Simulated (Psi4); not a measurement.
# CH5AlF− (SMILES [CH3][AlH2-][F]) at B3LYP/6-31G(d) (spherical functions)

Aim: the energy change on altering one bond length of CH5AlF− at B3LYP/6-31G* (spherical functions), from 2 runs. 

Program for the calculation: Psi4 1.11.

5 further runs of the same task are left out: 3 that didn't finish, 2 set aside as unsound or not needed.

## 1. The molecule

The species is CH5AlF− (8 atoms), meant as a singlet with charge -1. SMILES: `[CH3][AlH2-][F]`. Geometry: a GFN2-xTB relaxation, a rough one for these elements and not checked as a minimum.

Bond lengths: C1–Al2 2.053 Å, Al2–F3 1.699 Å, C1–H4 1.100 Å, C1–H5 1.100 Å, C1–H6 1.099 Å, Al2–H7 1.608 Å, Al2–H8 1.608 Å. Some angles: C1–Al2–F3 110.9°, C1–Al2–H7 109.8°, C1–Al2–H8 109.6°, F3–Al2–H7 107.8°, F3–Al2–H8 107.8°, Al2–C1–H4 114.6°, Al2–C1–H5 114.4°, Al2–C1–H6 111.6°, H7–Al2–H8 110.9°, H4–C1–H5 105.2°.

## 2. A single-point energy at B3LYP/6-31G(d) (spherical functions)

Contents of calc.in:

```
memory 1600 MB

molecule {
  -1 1
  C     -0.575050     0.862710    -0.276720
  Al     0.520040    -0.795690     0.236950
  F      1.350130    -0.544330     1.697650
  H      0.017080     1.780430    -0.406020
  H     -1.363150     1.127360     0.443400
  H     -1.096970     0.721520    -1.233110
  H      1.612240    -1.100940    -0.903200
  H     -0.464320    -2.051050     0.441050
  symmetry c1
}

set {
  basis 6-31G*
  puream true
  e_convergence 1e-09
  d_convergence 1e-08
  scf_type pk
  dft_radial_points 99
  dft_spherical_points 590
}

energy_value, wavefunction = energy('b3lyp', return_wfn=True)
oeprop(wavefunction, 'DIPOLE', 'MAYER_INDICES', 'LOWDIN_CHARGES', title='B3LYP')
```

The run is started by

```
$ psi4 -n 1 calc.in calc.out
```

calc.out:

```text
[...]
  Running in c1 symmetry.
[...]
  Nuclear repulsion =  102.351408131466172
[...]
  Multiplicity = 1
[...]
  Nalpha       = 17
  Nbeta        = 17
[...]
    Number of basis functions: 56
[...]
   @RKS iter   1:  -383.15593345302597   -5.90929e-01   1.47330e-02 ADIIS/DIIS
[...]
   @RKS iter  10:  -383.49488119252601   -4.77485e-12   8.27238e-09 DIIS
[...]
    Orbital Energies [Eh]
    ---------------------
    Doubly Occupied:
       1A    -55.781243     2A    -24.404990     3A     -9.951610
       4A     -3.877597     5A     -2.431207     6A     -2.429967
       7A     -2.429376     8A     -0.885611     9A     -0.477453
      10A     -0.218991    11A     -0.195416    12A     -0.194292
      13A     -0.155736    14A     -0.154720    15A     -0.139592
      16A     -0.059644    17A     -0.056082
[...]
  @RKS Final Energy:  -383.49488119252601
   => Energetics <=
    Nuclear Repulsion Energy =            102.3514081314661723
    One-Electron Energy =                -742.7681169900122313
    Two-Electron Energy =                 286.6016881016613524
    DFT Exchange-Correlation Energy =     -29.6798604356413200
    Empirical Dispersion Energy =           0.0000000000000000
    VV10 Nonlocal Energy =                  0.0000000000000000
    Total Energy =                       -383.4948811925260088
[...]
 Multipole Moments:
 ------------------------------------------------------------------------------------
     Multipole            Electronic (a.u.)      Nuclear  (a.u.)        Total (a.u.)
 ------------------------------------------------------------------------------------
 L = 1.  Multiply by 2.5417464519 to convert [e a0] to [Debye]
 Dipole X            :          4.2246631           -4.3768670           -0.1522039
 Dipole Y            :         -1.8743310            2.6364428            0.7621118
 Dipole Z            :          5.1825195           -4.8795998            0.3029197
 Magnitude           :                                                    0.8341108
[...]
```

It took 9.6 s on 1 thread of Intel Xeon Platinum 8488C (Sapphire Rapids), shared host; peak memory 0.88 GiB.

## 3. The distorted shape: energy and gradient at B3LYP/6-31G(d) (spherical functions)

Contents of run_ase.py:

```python
import numpy as np
from ase.calculators.psi4 import Psi4
from ase import Atoms

mol = Atoms(['C', 'Al', 'F', 'H', 'H', 'H', 'H', 'H'], positions=[
    [-0.496781, 0.883883, -0.133296],
    [0.598309, -0.774517, 0.380374],
    [1.428399, -0.523157, 1.841074],
    [0.095349, 1.801603, -0.262596],
    [-1.284881, 1.148533, 0.586824],
    [-1.096970, 0.721520, -1.233110],
    [1.690509, -1.079767, -0.759776],
    [-0.386051, -2.029877, 0.584474],
])
calc = Psi4(atoms=mol, method='b3lyp', basis='6-31G*', memory='1600MB', num_threads=1, charge=-1, multiplicity=1, label='psi4-calc', reference='rks')
calc.psi4.set_options({'puream': True, 'e_convergence': 1e-09, 'd_convergence': 1e-08, 'scf_type': 'pk', 'dft_radial_points': 99, 'dft_spherical_points': 590})
mol.calc = calc

forces = mol.get_forces()
print(f'energy: {mol.get_potential_energy():.6f} eV')
print('forces / eV A^-1')
print(np.round(forces, 5))
```

The run is started by

```
$ python run_ase.py
```

psi4-calc.dat:

```text
[...]
  Running in c1 symmetry.
[...]
  Nuclear repulsion =  101.773902010987612
[...]
  Multiplicity = 1
[...]
  Nalpha       = 17
  Nbeta        = 17
[...]
    Number of basis functions: 56
[...]
   @RKS iter   1:  -383.14650831575790   -6.34516e-01   1.45736e-02 ADIIS/DIIS
[...]
   @RKS iter  10:  -383.48430757168410   -7.95808e-12   9.14850e-09 DIIS
[...]
    Orbital Energies [Eh]
    ---------------------
    Doubly Occupied:
       1A    -55.783242     2A    -24.407295     3A     -9.970209
       4A     -3.879502     5A     -2.433091     6A     -2.431838
       7A     -2.431350     8A     -0.887822     9A     -0.467578
      10A     -0.220803    11A     -0.198291    12A     -0.180082
      13A     -0.157856    14A     -0.156467    15A     -0.138938
      16A     -0.060417    17A     -0.059181
[...]
  @RKS Final Energy:  -383.48430757168410
   => Energetics <=
    Nuclear Repulsion Energy =            101.7739020109876122
    One-Electron Energy =                -741.5792616342750989
    Two-Electron Energy =                 285.9601487926418599
    DFT Exchange-Correlation Energy =     -29.6390967410384611
    Empirical Dispersion Energy =           0.0000000000000000
    VV10 Nonlocal Energy =                  0.0000000000000000
    Total Energy =                       -383.4843075716840985
[...]
 Multipole Moments:
 ------------------------------------------------------------------------------------
     Multipole            Electronic (a.u.)      Nuclear  (a.u.)        Total (a.u.)
 ------------------------------------------------------------------------------------
 L = 1.  Multiply by 2.5417464519 to convert [e a0] to [Debye]
 Dipole X            :          4.3480103           -4.4467162           -0.0987059
 Dipole Y            :         -1.8444938            2.6175475            0.7730537
 Dipole Z            :          5.4058577           -5.0075950            0.3982627
 Magnitude           :                                                    0.8751960
[...]
  -Total Gradient:
     Atom            X                  Y                   Z
    ------   -----------------  -----------------  -----------------
       1        0.024308984928     0.009970118327     0.046977469020
       2        0.006797309501    -0.009464952012     0.003776660087
       3       -0.004232442529    -0.003499077703    -0.009009259890
       4       -0.001418173006    -0.000297921215     0.002787052045
       5        0.002590011794     0.001566068799     0.000282890661
       6       -0.028831884165    -0.007677060787    -0.052759829429
       7       -0.006026356216     0.001768678128     0.008058845899
       8        0.006766641282     0.007644075497    -0.000175336188
[...]
```

The script printed:

```text
energy: -10435.139528 eV
forces / eV A^-1
[[-1.25002 -0.51268 -2.41568]
 [-0.34953  0.48671 -0.1942 ]
 [ 0.21764  0.17993  0.46327]
 [ 0.07293  0.01532 -0.14332]
 [-0.13318 -0.08053 -0.01455]
 [ 1.4826   0.39477  2.71302]
 [ 0.30989 -0.09095 -0.4144 ]
 [-0.34795 -0.39307  0.00902]]
```

It took 12 s on 1 thread of Intel Xeon Platinum 8488C (Sapphire Rapids), shared host; peak memory 0.89 GiB.

## 4. Summary of results

At B3LYP/6-31G* (spherical functions):

| quantity | value |
| --- | --- |
| first shape: total energy | -383.49488 Eh |
| first shape: HOMO energy | -1.53 eV |
| first shape: LUMO energy | 6.09 eV |
| first shape: HOMO–LUMO gap (to an unbound level, set by the basis) | 7.62 eV |
| distorted shape: total energy | -383.48431 Eh |
| distorted shape: HOMO energy | -1.61 eV |
| distorted shape: LUMO energy | 6.14 eV |
| distorted shape: HOMO–LUMO gap (to an unbound level, set by the basis) | 7.75 eV |
| distorted shape: largest force on an atom | 3.117 eV/Å |
| energy change with the C1–H6 bond stretched from 1.099 to 1.263 Å | 0.288 eV |

With the C1–H6 bond stretched from 1.099 to 1.263 Å the energy rises by 0.29 eV (6.6 kcal/mol). The first shape isn't relaxed at this level, so the change isn't measured from a minimum.
